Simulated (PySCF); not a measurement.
One of the candidates below gave these computed data.

- NMR, other nuclei: isotropic shieldings of nuclei other than C and H, by class: 191 (1 N) ppm [GIAO PBE0/pcSseg-1]
- Rotational structure: rotational constants A, B, C: 4.625, 4.598, 4.503 GHz [PBE0-D3(BJ)/def2-SVP]
- Dipole: 1.26 D [PBE0/pcSseg-1]
- 1H NMR: chemical shifts (computed TMS as zero) by class: 1.07 (9 H), 0.25 (2 H) ppm [GIAO PBE0/pcSseg-1]
- 13C NMR: chemical shifts (computed TMS as zero) by class: 46.3 (1 C), 34.1 (3 C) ppm [GIAO PBE0/pcSseg-1]
- Couplings: largest of the computed one-bond spin–spin couplings (means over like bonds): 13C–1H +131.8 (×9), 15N–1H -62.8 (×2), 13C–13C +38.0 (×3), 15N–13C -3.6 Hz [B3LYP/pcJ-1, spin–dipole term left out for some pairs]

The electronic properties come from PySCF, for the isolated species, density fitting. Levels stand in brackets. Geometry: PBE0-D3(BJ)/def2-SVP; no solvent, vibrations or thermal averaging. Each NMR value is the plain mean over a class of atoms that symmetry, rotation or inversion makes alike.

Question: Which candidate is it?
A. `[C-]#[N+]C(C)C`
B. `CC(C)(C)N`
C. `CCCNC`
D. `c1ccncc1`

Answer: B. It is `CC(C)(C)N`. Numbering: `[CH3:1][C:2]([CH3:3])([CH3:4])[NH2:5]`. Its formula, C4H11N, gives 0 degrees of unsaturation, so no ring and no π bond. 4 carbons fall into 2 classes; from least to most shielded: sp3 carbon bound to nitrogen [C2] (46.3 ppm), methyl carbon [C1/C3/C4] (34.1 ppm, 3 C, up to 5.2 ppm apart in this geometry). Hydrogen classes from least to most shielded: 9 H on 3 methyl carbons, C1/C3/C4 (1.07 ppm), 2 H on a primary amine nitrogen, N5 (0.25 ppm). The other shieldings belong to: 191 ppm, primary amine nitrogen [N5]. The couplings run between: +131.8 Hz, methyl carbon [C1] and its hydrogen (with 8 like pairs); -62.8 Hz, primary amine nitrogen [N5] and its hydrogen (with 1 like pair); +38.0 Hz, methyl carbon [C1] and sp3 carbon bound to nitrogen [C2] (with 2 like pairs); -3.6 Hz, primary amine nitrogen [N5] and sp3 carbon bound to nitrogen [C2]. The optimised geometry has point group Cs and is an asymmetric top.

The others, at the same levels:
- `CCCNC` fails: it has 4 carbon classes against 2; its computed 13C shifts are 57.5 (1 C), 38.5 (1 C), 27.6 (1 C), 13.6 (1 C) ppm, 1H shifts are 2.45 (3 H), 2.23 (2 H), 1.34 (2 H), 0.97 (3 H), -0.71 (1 H) ppm and rotational constant A is 18.966 GHz (against 4.625 GHz).
- `c1ccncc1` fails: it has 5 hydrogens where the 1H data count 11; its computed 13C shifts are 156.1 (2 C), 140.8 (1 C), 128.5 (2 C) ppm, 1H shifts are 8.80 (2 H), 7.70 (1 H), 7.22 (2 H) ppm and rotational constant A is 6.052 GHz (against 4.625 GHz).
- `[C-]#[N+]C(C)C` fails: it has 7 hydrogens where the 1H data count 11; its computed 13C shifts are 179.9 (1 C), 44.1 (1 C), 25.7 (2 C) ppm, 1H shifts are 3.44 (1 H), 1.34 (6 H) ppm and rotational constant A is 7.983 GHz (against 4.625 GHz).

Each candidate is one conformer, not necessarily the lowest. Dipoles, sizes and rotational constants follow the conformer. The torsions of the flexible species, by atom-mapped SMILES:
- `[CH3:1][C:2]([CH3:3])([CH3:4])[NH2:5]`: H–N5–C2–C1 -58°, H–N5–C2–C1 58°
- `[CH3:1][CH2:2][CH2:3][NH:4][CH3:5]`: C1–C2–C3–N4 -177°, C2–C3–N4–C5 180°

Wall-clock times: PBE0/pcSseg-1 NMR shielding (4 runs, 11 to 16 atoms), 7.1 to 13 s each; B3LYP/pcJ-1 indirect spin-spin coupling (16 atoms), 23 s; PBE0-D3(BJ)/def2-SVP geometry optimisation (4 runs, 11 to 16 atoms), 21 to 32 s each. They ran on one thread of Intel Xeon at 2.3 GHz (where recorded). The times give a sense of scale, and aren't a controlled comparison. Some hosts were shared with other jobs.
